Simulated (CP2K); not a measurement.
# AlHOF (SMILES [OH][Al][F]) at GFN1-xTB, part 2 of 2

CP2K 2026.2. The steps go on from the part before.

## Step 3: The distorted shape

Contents of calc.inp:

```
&FORCE_EVAL
    METHOD QS
    &DFT
        MULTIPLICITY 2
        UNRESTRICTED_KOHN_SHAM T
        # Quickstep
        &QS
            METHOD XTB
            EPS_DEFAULT 1.0E-10
            &XTB
                GFN_TYPE 1
                CHECK_ATOMIC_CHARGES F
            &END XTB
        &END QS
        # no periodic images
        &POISSON
            PERIODIC NONE
            POISSON_SOLVER ANALYTIC
        &END POISSON
        # self-consistent field
        &SCF
            SCF_GUESS ATOMIC
            EPS_SCF 1.0E-06
            MAX_SCF 40
            &OT
                MINIMIZER DIIS
                PRECONDITIONER FULL_SINGLE_INVERSE
            &END OT
            &OUTER_SCF
                EPS_SCF 1.0E-06
                MAX_SCF 10
            &END OUTER_SCF
        &END SCF
        &PRINT
            &MOMENTS
                PERIODIC F
                REFERENCE COM
                MAX_MOMENT 1
            &END MOMENTS
            &MO_CUBES
                NLUMO 3
                NHOMO -1
                WRITE_CUBE F
            &END MO_CUBES
            &HIRSHFELD OFF
            &END HIRSHFELD
        &END PRINT
    &END DFT
    &SUBSYS
        # vacuum box
        &CELL
            ABC 14.2 15.1 14.3
            PERIODIC NONE
        &END CELL
        &COORD
            O      6.416174     8.427068     6.525889
            Al     7.219726     7.151532     7.544121
            F      8.201786     6.011032     8.310961
            H      5.998214     9.088968     5.989039
        &END COORD
    &END SUBSYS
    &PRINT
        &FORCES ON
        &END FORCES
    &END PRINT
&END FORCE_EVAL
&GLOBAL
    PROJECT_NAME calc
    RUN_TYPE ENERGY_FORCE
    PRINT_LEVEL MEDIUM
&END GLOBAL
```

Launch:

```console
OMP_NUM_THREADS=1 cp2k.psmp -i calc.inp -o calc.out
```

Log:

```text
CP2K| version string:                                       CP2K version 2026.2
 CP2K| Input file name                                                  calc.inp

 GLOBAL| Basis set file name                                           BASIS_SET
 GLOBAL| Potential file name                                           POTENTIAL
 GLOBAL| Coordinate file name                                      __STD_INPUT__
 GLOBAL| Method name                                                        CP2K
 GLOBAL| Project name                                                       calc
 GLOBAL| Run type                                                   ENERGY_FORCE
 GLOBAL| FFT library                                                       FFTW3
 GLOBAL| Diagonalization library                                       ScaLAPACK
 GLOBAL| Global print level                                               MEDIUM
 GLOBAL| Total number of message passing processes                             1
 GLOBAL| Number of threads for this process                                    1
 GLOBAL| CPU model name                                 Intel(R) Xeon(R) 6975P-C

 CELL| Volume [angstrom^3]:                                          3066.206000
 CELL| Vector a [angstrom]:      14.200     0.000     0.000   |a| =    14.200000
 CELL| Vector b [angstrom]:       0.000    15.100     0.000   |b| =    15.100000
 CELL| Vector c [angstrom]:       0.000     0.000    14.300   |c| =    14.300000
 CELL| Angle (b,c), alpha [degree]:                                    90.000000
 CELL| Angle (a,c), beta  [degree]:                                    90.000000
 CELL| Angle (a,b), gamma [degree]:                                    90.000000
 CELL| Numerically orthorhombic:                                             YES
 CELL| Periodicity                                                          NONE

 GENERATE|  Preliminary Number of Bonds generated:                             0
 GENERATE|  Achieved consistency in connectivity generation.

 xTB| Parameter file                                             xTB1_parameters
 xTB| Basis expansion STO-NG                                                   6
 xTB| Basis expansion STO-NG for Hydrogen                                      4
 xTB| Repulsive pair potential accuracy                               0.1000E-09
 xTB| Repulsive enhancement factor                                      0.000000
 xTB| Halogen interaction potential                                            T
 xTB| Halogen interaction potential cutoff radius                         20.000
 xTB| Nonbonded interactions                                                   F
 xTB| vdW potential type:                                              DFTD3(BJ)
 xTB| D3 Dispersion: Parameter                                         dftd3.dat
 xTB| Huckel constants ks kp kd                        1.850     2.250     2.000
 xTB| Huckel constants ksp k2sh                                  2.080     2.850
 xTB| Mataga-Nishimoto exponent                                            2.000
 xTB| Repulsion potential exponent                                         1.500
 xTB| Coordination number scaling kcn(s) kcn(p) kc     0.006    -0.003    -0.005
 xTB| Electronegativity scaling                                           -0.007
 xTB| Halogen potential scaling kxr kx2                          1.300     0.440
 xTB| SCC mixer:                                                       AUTO
 xTB| tblite accuracy:                                                 1.000E+00
 xTB| tblite SCC mixer damping:                                            0.400
 xTB| tblite SCC mixer iterations:                                           250
 xTB| tblite SCC mixer memory:                                               250
 xTB| tblite SCC mixer solver:                                         GVD
 xTB| tblite SCC mixer omega0:                                         1.000E-02
 xTB| tblite SCC mixer min weight:                                     1.000E+00
 xTB| tblite SCC mixer max weight:                                     1.000E+05
 xTB| tblite SCC mixer weight factor:                                  1.000E-02

 vdW POTENTIAL|                                                   Pair Potential
 vdW POTENTIAL|          DFT-D3 (Version 3.1)
 vdW POTENTIAL|          Potential Form: S. Grimme et al, JCP 132: 154104 (2010)
 vdW POTENTIAL|          BJ Damping: S. Grimme et al, JCC 32: 1456 (2011)
 vdW POTENTIAL|          Cutoff Radius [Bohr]:                             15.00
 vdW POTENTIAL|          s6 Scaling Factor:                               1.0000
 vdW POTENTIAL|          a1 Damping Factor:                               0.6300
 vdW POTENTIAL|          s8 Scaling Factor:                               2.4000
 vdW POTENTIAL|          a2 Damping Factor:                               5.0000
 vdW POTENTIAL|          Cutoff for CN calculation:                   0.1000E-05

 ATOMIC KIND INFORMATION

  1. Atomic kind: O                                     Number of atoms:       1

     Orbital Basis Set                                             Oxygen_STO-6G

       Number of orbital shell sets:                                           2
       Number of orbital shells:                                               2
       Number of primitive Cartesian functions:                               12
       Number of Cartesian basis functions:                                    4
       Number of spherical basis functions:                                    4
       Norm type:                                                              2

[... 124 lines left out ...]
  ----------------------------------- OT ---------------------------------------
  Minimizer      : DIIS                : direct inversion
                                         in the iterative subspace
                                         using   7 DIIS vectors
                                         safer DIIS on
  Preconditioner : FULL_SINGLE_INVERSE : inversion of
                                         H + eS - 2*(Sc)(c^T*H*c+const)(Sc)^T
  Precond_solver : DEFAULT
  stepsize       :    0.08000000                  energy_gap     :    0.08000000
  eps_taylor     :   0.10000E-15                  max_taylor     :             4
  ----------------------------------- OT ---------------------------------------

  Step     Update method      Time    Convergence         Total energy    Change
  ------------------------------------------------------------------------------
     1 OT DIIS     0.80E-01    0.0     0.10290607       -11.5493287444 -1.15E+01
     2 OT DIIS     0.80E-01    0.0     0.02441930       -11.7196685066 -1.70E-01
     3 OT DIIS     0.80E-01    0.0     0.01380783       -11.7322675204 -1.26E-02
[... 14 lines of this table left out ...]
    18 OT DIIS     0.80E-01    0.0     0.00000059       -11.7417377696 -6.44E-11

  *** SCF run converged in    18 steps ***

  Core Hamiltonian energy:                                    -11.84562804143350
  Repulsive potential energy:                                   0.03045922894666
  Electronic energy:                                            0.06711687946299
  DFTB3 3rd order energy:                                       0.00685677901726
  Dispersion energy:                                           -0.00054261564082
  Correction for halogen bonding:                               0.00000000000000

  Total energy:                                               -11.74173776964741

  outer SCF iter =    1 RMS gradient =   0.59E-06 energy =        -11.7417377696
  outer SCF loop converged in   1 iterations or   18 steps

 MULLIKEN POPULATION ANALYSIS

 # Atom  Element  Kind  Atomic population (alpha,beta)   Net charge  Spin moment
      1   O          1           3.360039     3.274177    -0.634216     0.085862
      2   Al         2           1.539713     0.860394     0.599893     0.679319
      3   F          3           3.763471     3.559995    -0.323466     0.203476
      4   H          4           0.336777     0.305434     0.357789     0.031343
 # Total charge and spin         9.000000     8.000000    -0.000000

 TB_DIPOLE| Dipole type                                             non-periodic
 TB_DIPOLE| Ref. Point [Bohr]      13.78041304      13.53522663      14.15762313
 TB_DIPOLE| Moment [a.u.]          -0.46313684       0.47836796      -0.29982247
 TB_DIPOLE| Moment [Debye]         -1.17717632       1.21588995      -0.76207263
 TB_DIPOLE| Derivative [a.u.]       0.00000000       0.00000000       0.00000000

 -------------------------------------------------------------------------------
 ----                             MULTIGRID INFO                            ----
 -------------------------------------------------------------------------------
 total grid count     :          3422              cutoff [a.u.]            1.00

 PW_GRID| Information for grid number                                          2
 PW_GRID| Cutoff [a.u.]                                                      1.0
 PW_GRID| spherical cutoff:                                                   NO
 PW_GRID|   Bounds   1             -7       7                Points:          15
 PW_GRID|   Bounds   2             -7       7                Points:          15
 PW_GRID|   Bounds   3             -7       7                Points:          15
 PW_GRID| Volume element (a.u.^3)   6.131         Volume (a.u.^3)     20691.7840
 PW_GRID| Grid span                                                    FULLSPACE

 POISSON| Solver                                                        ANALYTIC
 POISSON| Periodicity                                                       NONE

  Eigenvalues of the occupied subspace spin            1
 ---------------------------------------------
      -0.81585063     -0.74370983     -0.59476464     -0.53254117
      -0.52053225     -0.52052480     -0.50492639     -0.50474214
      -0.39618589
 Fermi Energy [eV] :  -10.780766

  Eigenvalues of the occupied subspace spin            2
 ---------------------------------------------
      -0.81585063     -0.74370983     -0.59476464     -0.53254117
      -0.52053225     -0.52052480     -0.50492639     -0.50474214
 Fermi Energy [eV] :  -13.734732

 ENERGY| Total FORCE_EVAL ( QS ) energy [hartree]            -11.741737769669205

 FORCES| Atomic forces [hartree/bohr]
 FORCES|   Atom     x               y               z               |f|
 FORCES|      1  1.29751649E-02 -1.70944000E-02  1.24385869E-02   2.48050773E-02
 FORCES|      2 -1.99867624E-02  2.15038542E-02 -1.36406519E-02   3.23721146E-02
 FORCES|      3  9.83238568E-03 -8.73632035E-03  4.61891521E-03   1.39403543E-02
 FORCES|      4 -2.82078817E-03  4.32686611E-03 -3.41685023E-03   6.19301879E-03
 FORCES| Sum    -4.90059382E-17 -3.64291930E-17 -1.82145965E-17
 FORCES| Total atomic force                                       6.37215788E-17

 MEMORY| Estimated peak process memory [MiB]                                 203

 -------------------------------------------------------------------------------
 ----                             MULTIGRID INFO                            ----
 -------------------------------------------------------------------------------
 total grid count     :          5151              cutoff [a.u.]            1.00

 -------------------------------------------------------------------------------
 -                                                                             -
 -                                T I M I N G                                  -
 -                                                                             -
 -------------------------------------------------------------------------------
 SUBROUTINE                       CALLS  ASD         SELF TIME        TOTAL TIME
                                MAXIMUM       AVERAGE  MAXIMUM  AVERAGE  MAXIMUM
 CP2K                                 1  1.0    0.007    0.007    0.475    0.475
 qs_forces                            1  2.0    0.000    0.000    0.385    0.385
 qs_energies                          1  3.0    0.000    0.000    0.384    0.384
 scf_env_do_scf                       1  4.0    0.000    0.000    0.372    0.372
 scf_env_do_scf_inner_loop           18  5.0    0.002    0.002    0.358    0.358
 qs_scf_new_mos                      18  6.0    0.000    0.000    0.340    0.340
 qs_scf_loop_do_ot                   18  7.0    0.000    0.000    0.340    0.340
 ot_scf_mini                         18  8.0    0.000    0.000    0.327    0.327
 dbcsr_multiply_generic             908 11.1    0.018    0.018    0.302    0.302
 ot_mini                             18  9.0    0.000    0.000    0.217    0.217
 qs_ot_get_derivative                36 10.0    0.000    0.000    0.192    0.192
 make_m2s                          1816 12.1    0.009    0.009    0.145    0.145
 make_images                       1816 13.1    0.019    0.019    0.091    0.091
 qs_ot_get_derivative_taylor         17 11.0    0.001    0.001    0.087    0.087
 qs_init_subsys                       1  2.0    0.002    0.002    0.081    0.081
 -------------------------------------------------------------------------------

 -------------------------------------------------------------------------------
```

Wall time 1.4 s (1 thread of Intel Xeon 6975P-C (Granite Rapids), shared host); peak memory 0.19 GiB.

## Step 4: Results

This closing draws on all 2 parts.

Level: GFN1-xTB.

| quantity | value |
| --- | --- |
| first shape: total energy | -11.73977 Eh |
| first shape: dipole moment (from atomic charges alone) | 2.41 D |
| first shape: HOMO energy (highest over α and β) | -10.08 eV |
| first shape: dispersion energy | -1.44 kJ/mol |
| first shape: largest force on an atom | 1.633 eV/Å |
| distorted shape: total energy | -11.74174 Eh |
| distorted shape: dipole moment (from atomic charges alone) | 1.86 D |
| distorted shape: HOMO energy (highest over α and β) | -10.78 eV |
| distorted shape: dispersion energy | -1.42 kJ/mol |
| distorted shape: largest force on an atom | 1.665 eV/Å |
| energy change with the O1–Al2 bond stretched from 1.654 to 1.819 Å | -0.053 eV |

In words: With the O1–Al2 bond stretched from 1.654 to 1.819 Å the energy falls by 0.05 eV (1.2 kcal/mol). The first shape isn't relaxed at this level, so the change isn't measured from a minimum. The largest force (first shape) is 1.63 eV/Å: the shape isn't a stationary point for this species at this level. The dipole (first shape) comes from point charges on the atoms alone, without atomic dipoles, so it is partial. The dipole (distorted shape) comes from point charges on the atoms alone, without atomic dipoles, so it is partial.
